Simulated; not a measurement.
Relaxing SiSb

Method: DFT PBE, scalar-relativistic, plane waves, PAW. Cutoff 420 eV, Γ-centred k mesh, Gaussian smearing, no spin polarisation in the final step.

The start puts SiSb on the sites of a reported ScGa cell (Cmcm, No. 63), with Si in place of Sc, Sb in place of Ga, at a guessed volume.

```
CELL_PARAMETERS angstrom
2.11255 -5.36015 0.00000
2.11255 5.36015 0.00000
0.00000 0.00000 4.09168
ATOMIC_POSITIONS crystal
Si 0.86200 0.13800 0.75000
Si 0.13800 0.86200 0.25000
Sb 0.58300 0.41700 0.75000
Sb 0.41700 0.58300 0.25000
```

Cell and atoms relax at zero pressure; the relaxation can't lower the symmetry of the start. After a coarse first stage the cell is made exact in the group found at 0.06 Å.

Formation energies are uncorrected and refer to the elements' standard structures at the same level.

Task: Which crystal results?

Result: It keeps Cmcm (No. 63). Conventional cell: a = 3.900 Å, b = 13.356 Å, c = 3.904 Å. Around Si lie 1 Sb at 2.67 Å and 4 Sb at 2.83 Å; around Sb lie 1 Si at 2.67 Å and 4 Si at 2.83 Å.

Space group Cmcm (No. 63). a = 3.900 Å, b = 13.356 Å, c = 3.904 Å, α = 90.00°, β = 90.00°, γ = 90.00°
```tsv
atom	site	symmetry	x	y	z
Si	4c	m2m	0.5000	0.6742	0.2500
Sb	4c	m2m	0.5000	0.8738	0.2500
```

Task: What are its volume, energy, density and gap?

Result: The volume per atom is 25.4 Å³, the density is 4.9 g/cm³ and the energy over the elements is 0.35 eV/atom. The gap on the 12×12×12 mesh is 0 eV (a metal).

The final run used a 12×12×12 mesh on its 4-atom cell and 0.10 eV smearing. The k mesh leaves about 4 meV/atom of noise in metals. Weakly bound directions are ill-defined at this level, which has no dispersion term. Spin–orbit coupling is left out. Symmetry constrained the relaxation, so the result can be a saddle point.

Cost: 3 runs of about 4.7 core-minutes in all, on Arm Neoverse V2 (shared hosts).